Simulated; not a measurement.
Grey tin (α-Sn) was calculated with HSE06 (plane waves, PAW).

An unreconstructed slab of the (111) face, at its r²SCAN geometry, is cut through the closely spaced double layers, so that each surface atom keeps one bond and has three broken. The usual cut breaks only one bond per surface atom and should cost less. The slab has 6 atoms, two equal faces of 18.676 Å² each and an energy of -36166.7340 eV. A bulk cell of 6 atoms with the same orientation and in-plane k mesh has -36170.1467 eV. Energies are extrapolated to zero smearing.

Run with plane-wave cutoff 500 eV, 6×6×1 k mesh (along the axes of the cell as run), Fermi–Dirac smearing 0.1 eV, scalar-relativistic PAW data made under PBE.

Worked out: γ = (E_slab − N E_bulk per atom)/2A = [-36166.7340 − 6 × (-36170.1467/6)]/(2 × 18.676) = 0.0914 eV/Å². With 16.022 J/m² per eV/Å² this is 1.46 J/m², or 1.71 eV per surface cell and face.

Note: exact exchange on metals is sensitive to the k mesh and can open a false gap; the run warned that its exchange threshold was loose for the stress.

The program is a first-principles code.
